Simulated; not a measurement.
bcc Fe, treated with PBEsol (plane waves, PAW).

A relaxed, unreconstructed slab of the (211) face has 12 atoms, two equal faces of 9.517 Å² each and an energy of -53382.4846 eV. A bulk cell of 6 atoms with the same orientation and in-plane k mesh has -26693.0973 eV. Energies are extrapolated to zero smearing.

Numerical settings: plane-wave cutoff 500 eV, 14×22×1 k mesh (along the axes of the cell as run), Fermi–Dirac smearing 0.1 eV, spin-polarised with parallel moments, scalar-relativistic PAW data made under PBE.

Worked out: γ = (E_slab − N E_bulk per atom)/2A = [-53382.4846 − 12 × (-26693.0973/6)]/(2 × 9.517) = 0.1949 eV/Å². With 16.022 J/m² per eV/Å² this is 3.12 J/m², or 1.85 eV per surface cell and face.

The program is a quantum-chemistry and plane-wave code.
